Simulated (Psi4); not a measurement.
# wB97M-V/6-311+G(d,p) run of AlNH5F (SMILES [NH3+][AlH2-][F])

What is the vertical electron affinity of AlNH5F at wB97M-V/6-311+G**? 

Program for the calculation: Psi4 1.11.

1 further run of the same task is left out (set aside as unsound or not needed).

## (1) Starting point

The species is AlNH5F (8 atoms), meant as a singlet with charge 0. As SMILES, `[NH3+][AlH2-][F]`. The shape comes from GFN2-xTB, which is rough for such elements, and wasn't checked as a minimum.

Bond lengths: N1–Al2 2.077 Å, Al2–F3 1.661 Å, N1–H4 1.018 Å, N1–H5 1.015 Å, N1–H6 1.018 Å, Al2–H7 1.544 Å, Al2–H8 1.544 Å. Some angles: N1–Al2–F3 94.4°, N1–Al2–H7 100.8°, N1–Al2–H8 100.7°, F3–Al2–H7 116.7°, F3–Al2–H8 116.6°, Al2–N1–H4 108.1°, Al2–N1–H5 115.4°, Al2–N1–H6 108.1°, H7–Al2–H8 119.9°, H4–N1–H5 108.5°.

## (2) A single-point energy at wB97M-V/6-311+G(d,p)

Contents of job.py:

```python
import psi4

psi4.set_memory('1600 MB')
psi4.set_num_threads(1)
psi4.set_output_file('run.log', False)

mol = psi4.geometry("""
N
Al 1 2.076576
F 2 1.660917 1 94.41537
H 1 1.018432 2 108.11603 3 58.12621
H 1 1.014989 4 108.53814 2 -125.88772
H 1 1.018362 5 108.54813 4 117.01114
H 2 1.544036 3 116.72259 1 104.38175
H 2 1.544427 7 119.92536 3 -150.33814
symmetry c1
no_reorient
no_com
""")

psi4.set_options({
    'basis': '6-311+G**',
    'puream': True,
    'e_convergence': 1e-09,
    'd_convergence': 1e-08,
    'scf_type': 'pk',
    'dft_radial_points': 99,
    'dft_spherical_points': 590,
})

e_tot, wfn = psi4.energy("wb97m-v", molecule=mol, return_wfn=True)
print(f'total energy {e_tot:.8f} hartree = {e_tot * 27.211386:.5f} eV')
for k, v in sorted(psi4.core.scalar_variables().items()):
    print(f'{k:45s} {v:18.10f}')
```

Launch:

```
python job.py
```

run.log:

```text
[...]
  Running in c1 symmetry.
[...]
  Nuclear repulsion =  113.154955489679296
[...]
  Multiplicity = 1
[...]
  Nalpha       = 17
  Nbeta        = 17
[...]
    Number of basis functions: 104
[...]
   @RKS iter   1:  -399.91072591705461   -7.11927e-01   7.05368e-03 ADIIS/DIIS
[...]
   @RKS iter  11:  -400.10991018238411   -6.87805e-12   3.22369e-09 DIIS
[...]
    Orbital Energies [Eh]
    ---------------------
    Doubly Occupied:
       1A    -56.262997     2A    -24.826806     3A    -14.575060
       4A     -4.251575     5A     -2.767752     6A     -2.765305
       7A     -2.762700     8A     -1.243383     9A     -1.070284
      10A     -0.660897    11A     -0.658253    12A     -0.571696
      13A     -0.512399    14A     -0.487128    15A     -0.479665
      16A     -0.420386    17A     -0.363953
[...]
  @RKS Final Energy:  -400.10991018238411
   => Energetics <=
    Nuclear Repulsion Energy =            113.1549554896792955
    One-Electron Energy =                -779.7182732045249622
    Two-Electron Energy =                 294.2797443947814031
    DFT Exchange-Correlation Energy =     -27.9670454544811307
    Empirical Dispersion Energy =           0.0000000000000000
    VV10 Nonlocal Energy =                  0.1407085921612696
    Total Energy =                       -400.1099101823841124
[...]
 Multipole Moments:
 ------------------------------------------------------------------------------------
     Multipole            Electronic (a.u.)      Nuclear  (a.u.)        Total (a.u.)
 ------------------------------------------------------------------------------------
 L = 1.  Multiply by 2.5417464519 to convert [e a0] to [Debye]
 Dipole X            :         -0.0035883            0.0019601           -0.0016282
 Dipole Y            :         -3.6049420            4.1157720            0.5108299
 Dipole Z            :          2.8691395           -4.9716628           -2.1025233
 Magnitude           :                                                    2.1636899
[...]
```

Standard output:

```text
total energy -400.10991018 hartree = -10887.54521 eV
CURRENT ENERGY                                   -400.1099101824
CURRENT REFERENCE ENERGY                         -400.1099101824
DD SOLVATION ENERGY                                 0.0000000000
DFT FUNCTIONAL TOTAL ENERGY                      -400.1099101824
DFT TOTAL ENERGY                                 -400.1099101824
DFT VV10 ENERGY                                     0.1407085922
DFT XC ENERGY                                     -27.9670454545
GRID ELECTRONS ALPHA                               17.0000009761
GRID ELECTRONS BETA                                17.0000009761
GRID ELECTRONS TOTAL                               34.0000019521
NUCLEAR REPULSION ENERGY                          113.1549554897
ONE-ELECTRON ENERGY                              -779.7182732045
PCM POLARIZATION ENERGY                             0.0000000000
PE ENERGY                                           0.0000000000
SCF ITERATION ENERGY                             -400.1099101824
SCF ITERATIONS                                     11.0000000000
SCF TOTAL ENERGY                                 -400.1099101824
TWO-ELECTRON ENERGY                               294.2797443948
XC GRID RADIAL POINTS                              99.0000000000
XC GRID SPHERICAL POINTS                          590.0000000000
XC GRID TOTAL POINTS                           447535.0000000000
```

It took 3.3 min on 1 thread of Intel Xeon Platinum 8223CL at 3.00GHz (Skylake/Cascade Lake), shared host; peak memory 0.83 GiB.

## (3) The doublet anion at the same level

Contents of input.in:

```
memory 1.6 GB

molecule molecule1 {
  -1 2
  N
  Al 1 2.076576
  F 2 1.660917 1 94.41537
  H 1 1.018432 2 108.11603 3 58.12621
  H 1 1.014989 4 108.53814 2 -125.88772
  H 1 1.018362 5 108.54813 4 117.01114
  H 2 1.544036 3 116.72259 1 104.38175
  H 2 1.544427 7 119.92536 3 -150.33814
  units angstrom
  symmetry c1
}

set {
  basis 6-311+G**
  reference uks
  puream true
  e_convergence 1e-09
  d_convergence 1e-08
  scf_type pk
  dft_radial_points 99
  dft_spherical_points 590
  maxiter 200
}

energy('wb97m-v')
```

Launch:

```
psi4 -i input.in -o input.out -n 1
```

input.out:

```text
[...]
  Running in c1 symmetry.
[...]
  Nuclear repulsion =  113.154955489679281
[...]
  Multiplicity = 2
[...]
  Nalpha       = 18
  Nbeta        = 17
[...]
    Number of basis functions: 104
[...]
   @UKS iter   1:  -399.77092187242533   -5.72075e-01   7.98031e-03 ADIIS/DIIS
[...]
   @UKS iter  16:  -400.08642670412939   -1.15392e-11   5.24068e-09 DIIS
[...]
   @S^2 Observed:                7.503173160E-01
[...]
    Orbital Energies [Eh]
    ---------------------
    Alpha Occupied:
       1A    -56.116937     2A    -24.688514     3A    -14.380323
       4A     -4.105293     5A     -2.620948     6A     -2.619240
       7A     -2.616912     8A     -1.105715     9A     -0.879758
      10A     -0.470010    11A     -0.468061    12A     -0.419446
      13A     -0.359903    14A     -0.349992    15A     -0.336704
      16A     -0.271368    17A     -0.224604    18A      0.024498
    Alpha Virtual:
      19A      0.145275    20A      0.149889    21A      0.153548
      22A      0.209115    23A      0.230985    24A      0.246411
      25A      0.255531    26A      0.268718    27A      0.305035
[...]
  @UKS Final Energy:  -400.08642670412939
   => Energetics <=
    Nuclear Repulsion Energy =            113.1549554896792813
    One-Electron Energy =                -784.9983046514626039
    Two-Electron Energy =                 299.6119762525787564
    DFT Exchange-Correlation Energy =     -27.9975457283298645
    Empirical Dispersion Energy =           0.0000000000000000
    VV10 Nonlocal Energy =                  0.1424919334049650
    Total Energy =                       -400.0864267041293942
[...]
 Multipole Moments:
 ------------------------------------------------------------------------------------
     Multipole            Electronic (a.u.)      Nuclear  (a.u.)        Total (a.u.)
 ------------------------------------------------------------------------------------
 L = 1.  Multiply by 2.5417464519 to convert [e a0] to [Debye]
 Dipole X            :         -0.0017590            0.0019601            0.0002011
 Dipole Y            :         -4.7890019            4.1157720           -0.6732300
 Dipole Z            :          5.9080422           -4.9716628            0.9363794
 Magnitude           :                                                    1.1532758
[...]
```

Wall time 5 min (1 thread of Intel Xeon Platinum 8223CL at 3.00GHz (Skylake/Cascade Lake), shared host); peak memory 0.83 GiB.

## (4) What came out

At wB97M-V/6-311+G**:

```
                                         quantity          value
                     singlet AlNH5F: total energy  -400.10991 Eh
                    singlet AlNH5F: dipole moment         5.50 D
                      singlet AlNH5F: HOMO energy       -9.90 eV
                      singlet AlNH5F: LUMO energy        0.22 eV
                    singlet AlNH5F: HOMO–LUMO gap       10.12 eV
                      doublet anion: total energy  -400.08643 Eh
doublet anion: HOMO energy (highest over α and β)        0.67 eV
 doublet anion: LUMO energy (lowest over α and β)        3.95 eV
                              doublet anion: ⟨S²⟩          0.750
vertical electron affinity (to the doublet anion)      -0.639 eV
```

What this shows: The anion lies 0.64 eV (14.7 kcal/mol) above the neutral: the electron isn't bound at this level, and such a value depends on the basis. The HOMO (doublet anion) lies at positive energy, 0.67 eV; only total energies tell whether the electron is bound.
